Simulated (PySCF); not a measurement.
Constitutional and geometric isomers with formula C4H6. Isolated molecules, 0 K electronic values unless said otherwise. Strings in code marks are SMILES.

The dipole moment from two functionals at the same geometries (B3LYP-D3(BJ)/def2-TZVP), both in PySCF: PBE-D3(BJ)/def2-TZVP and B3LYP-D3(BJ)/def2-TZVP. 

| species | PBE-D3(BJ)/def2-TZVP (D) |
|---|---|
| `C1=CCC1` | 0.19 |
| `C#CCC` | 0.86 |
| `CC=C=C` | 0.46 |
| `C1CC1=C` | 0.46 |

### Question
What does B3LYP-D3(BJ)/def2-TZVP give for each?

### Answer

- `C1=CCC1`: 0.15
- `C#CCC`: 0.83
- `CC=C=C`: 0.45
- `C1CC1=C`: 0.45
PBE minus B3LYP-D3(BJ): mean +0.02 D, from +0.01 D to +0.04 D.
